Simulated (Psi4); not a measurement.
# CH4BCl (SMILES CBCl) at HF/cc-pCVDZ (sweep point 2)

What is the energy change on altering one bond length of CH4BCl at HF/cc-pCVDZ (sweep point 2)? 

Program for the calculation: Psi4 1.11.

### 1 The structure to begin with

CH4BCl has 7 atoms, charge 0, and is taken as a singlet. SMILES: `CBCl`. The coordinates come from a PBE0-D4/def2-TZVP relaxation.

Bond lengths: C1–B2 1.548 Å, B2–Cl3 1.750 Å, C1–H4 1.090 Å, C1–H5 1.097 Å, C1–H6 1.097 Å, B2–H7 1.194 Å. Angles: C1–B2–Cl3 121.7°, C1–B2–H7 122.7°, Cl3–B2–H7 115.6°, B2–C1–H4 114.9°, B2–C1–H5 109.5°, B2–C1–H6 108.9°, H4–C1–H5 109.3°, H4–C1–H6 109.0°, H5–C1–H6 104.9°.

### 2 A single-point energy at HF/cc-pCVDZ (sweep point 2)

Input file ch4bcl.py:

```python
import psi4

psi4.set_memory('1600 MB')
psi4.set_num_threads(1)
psi4.core.set_output_file('ch4bcl.out', False)

m = psi4.geometry("""
0 1
C     -0.618500     0.323300    -0.126800
B      0.777600    -0.313900     0.078200
Cl     0.975400    -1.856900     0.880400
H     -1.454000    -0.274000     0.237800
H     -0.767500     0.541800    -1.191000
H     -0.637600     1.302900     0.367500
H      1.785800     0.208800    -0.291700
symmetry c1
""")

psi4.set_options({
    'basis': 'cc-pCVDZ',
    'puream': True,
    'scf_type': 'pk',
})

energy_value = psi4.energy("scf", molecule=m)
print('E =', round(energy_value, 9))
```

The run is started by

```console
python ch4bcl.py
```

ch4bcl.out, shortened:

```text
[...]
  Running in c1 symmetry.
[...]
  Nuclear repulsion =   83.586605246214631
[...]
  Multiplicity = 1
[...]
  Nalpha       = 16
  Nbeta        = 16
[...]
    Number of basis functions: 83
[...]
   @RHF iter   1:  -524.36507334661133   -5.38326e-01   4.16223e-03 DIIS/ADIIS
[...]
   @RHF iter   8:  -524.43331554054168   -3.37185e-08   5.19646e-07 DIIS
[...]
    Orbital Energies [Eh]
    ---------------------
    Doubly Occupied:
       1A   -104.824958     2A    -11.218336     3A    -10.552397
       4A     -8.019330     5A     -8.017476     6A     -8.016982
       7A     -7.660313     8A     -1.108063     9A     -0.963724
      10A     -0.673638    11A     -0.592700    12A     -0.561240
      13A     -0.530974    14A     -0.502817    15A     -0.472548
      16A     -0.429356
[...]
  @RHF Final Energy:  -524.43331554054168
   => Energetics <=
    Nuclear Repulsion Energy =             83.5866052462146314
    One-Electron Energy =                -887.7501263808013618
    Two-Electron Energy =                 279.7302055940451169
    Total Energy =                       -524.4333155405415710
[...]
 Multipole Moments:
 ------------------------------------------------------------------------------------
     Multipole            Electronic (a.u.)      Nuclear  (a.u.)        Total (a.u.)
 ------------------------------------------------------------------------------------
 L = 1.  Multiply by 2.5417464519 to convert [e a0] to [Debye]
 Dipole X            :          3.4187270           -3.6769327           -0.2582057
 Dipole Y            :         -5.0593696            5.5696804            0.5103108
 Dipole Z            :          2.3461791           -2.5899779           -0.2437988
 Magnitude           :                                                    0.6217114
[...]
```

The script printed:

```text
E = -524.433315541
```

It took 6 s on 1 thread of AMD EPYC 7R43 (Zen 3), shared host; peak memory 0.37 GiB.

### 3 The distorted shape at the same level

Input file run.py:

```python
import psi4

psi4.set_memory('1600 MB')
psi4.set_num_threads(1)
psi4.set_output_file('run.log', False)

geom = psi4.geometry("""
0 1
C     -0.588698     0.279597     0.086056
B      0.807402    -0.357603     0.291056
Cl     1.005202    -1.900603     1.093256
H     -1.424198    -0.317703     0.450656
H     -0.767500     0.541800    -1.191000
H     -0.607798     1.259197     0.580356
H      1.815602     0.165097    -0.078844
units angstrom
symmetry c1
""")

psi4.set_options(dict(puream=True, scf_type='pk'))

e_tot, wfn = psi4.energy('hf/cc-pCVDZ', return_wfn=True)
print('E =', round(e_tot, 9))
for k, v in sorted(psi4.core.scalar_variables().items()):
    print(f'{k:45s} {v:18.10f}')
```

The run is started by

```console
python run.py
```

run.log, shortened:

```text
[...]
  Running in c1 symmetry.
[...]
  Nuclear repulsion =   82.843254642682624
[...]
  Multiplicity = 1
[...]
  Nalpha       = 16
  Nbeta        = 16
[...]
    Number of basis functions: 83
[...]
   @RHF iter   1:  -524.34221908142899   -6.31779e-01   4.04309e-03 DIIS/ADIIS
[...]
   @RHF iter   8:  -524.41207235281888   -3.74215e-08   5.69439e-07 DIIS
[...]
    Orbital Energies [Eh]
    ---------------------
    Doubly Occupied:
       1A   -104.826411     2A    -11.241418     3A    -10.553825
       4A     -8.020758     5A     -8.018894     6A     -8.018409
       7A     -7.662195     8A     -1.109301     9A     -0.948575
      10A     -0.673446    11A     -0.591580    12A     -0.538321
      13A     -0.531403    14A     -0.493074    15A     -0.470536
      16A     -0.430695
[...]
  @RHF Final Energy:  -524.41207235281888
   => Energetics <=
    Nuclear Repulsion Energy =             82.8432546426826235
    One-Electron Energy =                -886.2529798981433942
    Two-Electron Energy =                 278.9976529026419030
    Total Energy =                       -524.4120723528188819
[...]
 Multipole Moments:
 ------------------------------------------------------------------------------------
     Multipole            Electronic (a.u.)      Nuclear  (a.u.)        Total (a.u.)
 ------------------------------------------------------------------------------------
 L = 1.  Multiply by 2.5417464519 to convert [e a0] to [Debye]
 Dipole X            :          3.4531931           -3.7039602           -0.2507671
 Dipole Y            :         -5.1148603            5.6093147            0.4944544
 Dipole Z            :          2.6035036           -2.7830173           -0.1795137
 Magnitude           :                                                    0.5827473
[...]
```

The script printed:

```text
E = -524.412072353
CURRENT ENERGY                                   -524.4120723528
CURRENT REFERENCE ENERGY                         -524.4120723528
DD SOLVATION ENERGY                                 0.0000000000
HF KINETIC ENERGY                                 524.1461887124
HF POTENTIAL ENERGY                             -1048.5582610652
HF TOTAL ENERGY                                  -524.4120723528
HF VIRIAL RATIO                                     2.0005072700
NUCLEAR REPULSION ENERGY                           82.8432546427
ONE-ELECTRON ENERGY                              -886.2529798981
PCM POLARIZATION ENERGY                             0.0000000000
PE ENERGY                                           0.0000000000
SCF ITERATION ENERGY                             -524.4120723528
SCF ITERATIONS                                      8.0000000000
SCF TOTAL ENERGY                                 -524.4120723528
TWO-ELECTRON ENERGY                               278.9976529026
```

Wall time 6.9 s (1 thread of AMD EPYC 7R43 (Zen 3), shared host); peak memory 0.35 GiB.

### 4 Summary of results

Level: HF/cc-pCVDZ (sweep point 2).

```
                                                         quantity          value
                                        first shape: total energy  -524.43332 Eh
                                       first shape: dipole moment         1.58 D
                                         first shape: HOMO energy      -11.68 eV
                                         first shape: LUMO energy        2.70 eV
                                       first shape: HOMO–LUMO gap       14.38 eV
                                    distorted shape: total energy  -524.41207 Eh
                                   distorted shape: dipole moment         1.48 D
                                     distorted shape: HOMO energy      -11.72 eV
                                     distorted shape: LUMO energy        2.58 eV
                                   distorted shape: HOMO–LUMO gap       14.30 eV
energy change with the C1–H5 bond stretched from 1.097 to 1.316 Å       0.578 eV
```

With the C1–H5 bond stretched from 1.097 to 1.316 Å the energy rises by 0.58 eV (13.3 kcal/mol). The first shape isn't relaxed at this level, so the change isn't measured from a minimum.
